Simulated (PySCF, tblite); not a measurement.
Isomers of C4H6NO (doublet state). All values are computed: GFN2-xTB (tblite) harmonic vibrations without scaling, gas phase. The method is semi-empirical: single wavenumbers can be off by several per cent or more. One conformer each. Open shells enter through the occupations alone, without spin polarisation, and single modes of such species can be off by tens of per cent.

Electronic energies: B3LYP/pcH-1 single points on the GFN2-xTB geometries (PySCF, gas phase).

```csv
SMILES,"electronic energy, lowest = 0 (kJ/mol)"
[CH2]/C(C=O)=N\C,109.7
[H]/N=[C]/CC(C)=O,101.6
[H]/N=[C]/[C@]1(C)CO1,219.2
O=C1[CH]CCN1,0.0
```

Question: How do GFN2-xTB zero-point energies change the relative energies?

Answer: 
| SMILES | ZPE (kJ/mol) | of it from modes above 1550 cm⁻¹ | electronic (kJ/mol) | with ZPE, lowest = 0 (kJ/mol) | lowest mode (cm⁻¹) | rings |
| --- | --- | --- | --- | --- | --- | --- |
| O=C1[CH]CCN1 | 245.2 | 119.7 | 0.0 | 0.0 | 85 | 1 |
| [H]/N=[C]/CC(C)=O | 238.8 | 131.6 | 101.6 | 95.2 | 70 | 0 |
| [CH2]/C(C=O)=N\C | 233.9 | 117.6 | 109.7 | 98.4 | 78 | 0 |
| [H]/N=[C]/[C@]1(C)CO1 | 241.6 | 122.1 | 219.2 | 215.6 | 80 | 1 |

The zero-point energies span 11.3 kJ/mol, from `[CH2]/C(C=O)=N\C` to `O=C1[CH]CCN1`. The order is unchanged.

Question: And how do the electronic energies of GFN2-xTB itself compare?

Answer: `O=C1[CH]CCN1` 0.0; `[H]/N=[C]/CC(C)=O` 171.0; `[CH2]/C(C=O)=N\C` 173.2; `[H]/N=[C]/[C@]1(C)CO1` 217.6 kJ/mol, lowest = 0. Against the energies above, taken from the same isomer `O=C1[CH]CCN1`, the largest difference is 69.4 kJ/mol.

Question: What do entropy and thermal enthalpy add at 298.15 K and 1 bar (rigid rotor, harmonic oscillator, one conformer each)?

Answer: 
```json
{"SMILES": "O=C1[CH]CCN1", "point group": "Cs", "symmetry number": "1", "S (J/(mol K))": "322.8", "H − H(0) (kJ/mol)": "17.58", "ZPE + H − H(0) − TS (kJ/mol)": "166.5"}
{"SMILES": "[H]/N=[C]/CC(C)=O", "point group": "C1", "symmetry number": "1", "S (J/(mol K))": "349.5", "H − H(0) (kJ/mol)": "21.02", "ZPE + H − H(0) − TS (kJ/mol)": "155.7"}
{"SMILES": "[CH2]/C(C=O)=N\\C", "point group": "C1", "symmetry number": "1", "S (J/(mol K))": "350.5", "H − H(0) (kJ/mol)": "21.28", "ZPE + H − H(0) − TS (kJ/mol)": "150.7"}
{"SMILES": "[H]/N=[C]/[C@]1(C)CO1", "point group": "C1", "symmetry number": "1", "S (J/(mol K))": "339.4", "H − H(0) (kJ/mol)": "19.93", "ZPE + H − H(0) − TS (kJ/mol)": "160.4"}
```

S holds R ln(2S + 1) for the spin.

Wall time of the runs with 12 atoms in the input: PySCF (4 runs), 29 to 54 s each. They ran on one thread of various Arm Neoverse and Intel Xeon processors. Each time covers all that its run computed. The hosts were shared, so the times are rough.
